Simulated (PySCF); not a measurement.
# CISD/STO-6G run of AlH2ClF− (SMILES [F][AlH2-][Cl])

What is the vertical ionisation energy of AlH2ClF− at CISD/STO-6G? Input form: a Python script.

The results are computed with PySCF 2.14.0.

5 further runs of the same task are left out: 5 set aside as unsound or not needed.

**1. The system as given**

The species is AlH2ClF− (5 atoms), meant as a singlet with charge -1. As SMILES, `[F][AlH2-][Cl]`. The shape comes from GFN2-xTB, which is rough for such elements, and wasn't checked as a minimum.

Bond lengths: F1–Al2 1.693 Å, Al2–Cl3 2.112 Å, Al2–H4 1.585 Å, Al2–H5 1.585 Å. Angles: F1–Al2–Cl3 110.6°, F1–Al2–H4 109.3°, F1–Al2–H5 109.3°, Cl3–Al2–H4 107.1°, Cl3–Al2–H5 107.2°, H4–Al2–H5 113.5°.

**2. The energy at CISD/STO-6G**

input.xyz reads:

```xyz
5

F     -1.193270     0.114160     1.228710
Al    -0.086940     0.062310    -0.052380
Cl     1.653880    -0.992940     0.511330
H     -0.732650    -0.721820    -1.269020
H      0.358980     1.538300    -0.418630
```

calc.py reads:

```python
# [F][AlH2-][Cl]
from pyscf import gto, scf, ci

molecule = gto.Mole()
molecule.atom = 'input.xyz'
molecule.basis = 'sto-6g'
molecule.spin = 0
molecule.verbose = 4
molecule.max_memory = 1860
molecule.charge = -1
molecule.build()

mf = scf.RHF(molecule)
mf.conv_tol = 1e-10
mf.kernel()
if not mf.converged:
    mf = mf.newton().run(mf.mo_coeff, mf.mo_occ)

cisd = ci.CISD(mf, frozen=11)
cisd.kernel()
e_tot = cisd.e_tot
print('Final energy', e_tot)
```

Run with:

```bash
OMP_NUM_THREADS=1 python calc.py
```

The log of the run:

```text
PySCF version 2.14.0

[INPUT] num. atoms = 5
[INPUT] num. electrons = 42
[INPUT] charge = -1
[INPUT] spin (= nelec alpha-beta = 2S) = 0
[INPUT] symmetry False subgroup None
[INPUT] Mole.unit = angstrom
[INPUT] Symbol           X                Y                Z      unit          X                Y                Z       unit  Magmom
[INPUT]  1 F     -1.193270000000   0.114160000000   1.228710000000 AA   -2.254953492660   0.215731134380   2.321925386514 Bohr   0.0
[INPUT]  2 Al    -0.086940000000   0.062310000000  -0.052380000000 AA   -0.164292789270   0.117748834822  -0.098983854405 Bohr   0.0
[INPUT]  3 Cl     1.653880000000  -0.992940000000   0.511330000000 AA    3.125380242896  -1.876384658126   0.966273659274 Bohr   0.0
[INPUT]  4 H     -0.732650000000  -0.721820000000  -1.269020000000 AA   -1.384507845163  -1.364042111234  -2.398100246596 Bohr   0.0
[INPUT]  5 H      0.358980000000   1.538300000000  -0.418630000000 AA    0.678373884196   2.906965697418  -0.791096047527 Bohr   0.0

nuclear repulsion = 136.186831982368
number of shells = 15
number of NR pGTOs = 150
number of NR cGTOs = 25
basis = sto-6g
ecp = {}

******** <class 'pyscf.scf.hf.RHF'> ********
method = RHF
initial guess = minao
damping factor = 0
level_shift factor = 0
DIIS = <class 'pyscf.scf.diis.CDIIS'>
diis_start_cycle = 1
diis_space = 8
diis_damp = 0
SCF conv_tol = 1e-10
SCF conv_tol_grad = None
SCF max_cycles = 50
direct_scf = True
direct_scf_tol = 1e-13
Set gradient conv threshold to 1e-05
Initial guess from minao.
init E= -798.513847452185
  HOMO = -0.335798232647684  LUMO = 0.233375364880133  gap/eV = 15.48800
cycle= 1 E= -799.083289116415  delta_E= -0.569  |g|= 0.315  |ddm|= 2.17
  HOMO = -0.0129097817144063  LUMO = 0.699690040739255  gap/eV = 19.39083
cycle= 2 E= -799.13661430287  delta_E= -0.0533  |g|= 0.054  |ddm|= 0.656
  HOMO = -0.0785195709966641  LUMO = 0.725732587547074  gap/eV = 21.88482
cycle= 3 E= -799.138258323766  delta_E= -0.00164  |g|= 0.0155  |ddm|= 0.107
  HOMO = -0.079336134104665  LUMO = 0.725964530127797  gap/eV = 21.91335
cycle= 4 E= -799.138439314872  delta_E= -0.000181  |g|= 0.00233  |ddm|= 0.044
  HOMO = -0.0794018112417308  LUMO = 0.726335260800979  gap/eV = 21.92522
cycle= 5 E= -799.138443435568  delta_E= -4.12e-06  |g|= 0.000447  |ddm|= 0.00664
  HOMO = -0.0794511140038497  LUMO = 0.726325658667317  gap/eV = 21.92630
cycle= 6 E= -799.138443587133  delta_E= -1.52e-07  |g|= 2.38e-05  |ddm|= 0.00141
  HOMO = -0.0794474556033178  LUMO = 0.726326159789782  gap/eV = 21.92622
cycle= 7 E= -799.138443587511  delta_E= -3.78e-10  |g|= 4.15e-06  |ddm|= 6.35e-05
  HOMO = -0.0794473916918996  LUMO = 0.726325998594346  gap/eV = 21.92621
cycle= 8 E= -799.138443587526  delta_E= -1.52e-11  |g|= 1.14e-06  |ddm|= 1.19e-05
  HOMO = -0.0794474105032426  LUMO = 0.726325987369297  gap/eV = 21.92621
Extra cycle  E= -799.138443587526  delta_E= -1.14e-13  |g|= 5.25e-07  |ddm|= 2.49e-06
converged SCF energy = -799.138443587526

******** <class 'pyscf.ci.cisd.RCISD'> ********
CISD nocc = 10, nmo = 14
frozen orbitals 11
max_cycle = 50
direct = 0
conv_tol = 1e-09
max_cycle = 50
max_space = 12
lindep = 0
nroots = 1
Init t2, MP2 energy = -0.0417405579135289
RCISD converged
E(RCISD) = -799.1928439731779  E_corr = -0.05440038565165839
Final energy -799.1928439731779
```

Wall time 0.91 s (1 thread of Arm Neoverse V2, shared host); peak memory 0.1 GiB.

**3. Doublet neutral AlH2ClF**

job.py reads:

```python
from pyscf import gto, scf, ci

mol = gto.M(
    atom='''
F     -2.254953     0.215731     2.321925
Al    -0.164293     0.117749    -0.098984
Cl     3.125380    -1.876385     0.966274
H     -1.384508    -1.364042    -2.398100
H      0.678374     2.906966    -0.791096
''',
    basis='sto-6g',
    unit='bohr',
    spin=1,
    verbose=3,
    charge=0,
    max_memory=1860,
)

calc0 = scf.UHF(mol)
calc0.conv_tol = 1e-10
calc0.kernel()
if not calc0.converged:
    calc0 = calc0.newton().run(calc0.mo_coeff, calc0.mo_occ)

cisd = ci.CISD(calc0, frozen=11)
cisd.kernel()
etot = cisd.e_tot
print('Final energy', etot)
```

Run with:

```bash
OMP_NUM_THREADS=1 python job.py
```

The log of the run:

```text
SCF not converged.
SCF energy = -799.075546400289 after 50 cycles  <S^2> = 0.81399184  2S+1 = 2.0629996
converged SCF energy = -799.107646159639  <S^2> = 0.75402197  2S+1 = 2.0040179
E(UCISD) = -799.16678739821  E_corr = -0.05914123857052136
Final energy -799.16678739821
```

Run time: 1.2 s. Hardware: 1 thread of Arm Neoverse V2, shared host; peak memory 0.12 GiB.

**4. Results**

At CISD/STO-6G, 11 core orbitals frozen:

```
                                                                           quantity          value
                                                     singlet AlH2ClF−: total energy  -799.19284 Eh
                              singlet AlH2ClF−: HOMO energy (Hartree–Fock orbitals)       -2.16 eV
                              singlet AlH2ClF−: LUMO energy (Hartree–Fock orbitals)       19.76 eV
            singlet AlH2ClF−: HOMO–LUMO gap (to an unbound level, set by the basis)       21.93 eV
                     singlet AlH2ClF−: correlation energy (11 core orbitals frozen)      -54.4 mEh
                                              doublet neutral AlH2ClF: total energy  -799.16679 Eh
                      doublet neutral AlH2ClF: dipole moment (Hartree–Fock density)         6.19 D
doublet neutral AlH2ClF: HOMO energy (Hartree–Fock orbitals) (highest over α and β)       -8.40 eV
 doublet neutral AlH2ClF: LUMO energy (Hartree–Fock orbitals) (lowest over α and β)        1.29 eV
              doublet neutral AlH2ClF: correlation energy (11 core orbitals frozen)      -59.1 mEh
                         doublet neutral AlH2ClF: ⟨S²⟩ of the reference determinant          0.754
                                vertical detachment energy (to the doublet neutral)       0.709 eV
```

In words: The vertical ionisation energy comes to 0.71 eV (16.4 kcal/mol). In a minimal basis such a difference can be off by several eV, whatever the method.
